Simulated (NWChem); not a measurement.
Atomisation of trifluoromethane (CHF3)

```
C
F 1 1.3350
F 1 1.3350 2 108.66
F 1 1.3350 2 108.66 3 -118.06
H 1 1.1036 2 110.27 3 120.97
```
Charge 0, spin multiplicity 1.

The numbers come from NWChem runs, not from measurements. The geometry was optimised at B3LYP/def2-SVP, a minimum by its harmonic frequencies.

Basis set: def2-TZVP. The atomisation energy is electronic alone: no zero-point, thermal, spin-orbit or counterpoise terms. No value is extrapolated to the basis-set limit. Free atoms are single determinants with multiplicities F 2, C 3, H 2. Correlated methods freeze the same cores in atoms and molecule, 4 orbitals in all.

B3LYP has NWChem's definition, with VWN1-RPA local correlation. The stability of the SCF solutions was not checked. Open-shell Hartree-Fock references start from PBE0 orbitals.

Task: One of these methods gave an atomisation energy of 460.6 kcal/mol. Which?
(A) PBE0
(B) TPSS
(C) BP86
(D) MP2

Result: B, TPSS. The others give 458.5 (PBE0), 476.4 (BP86), 465.4 (MP2).
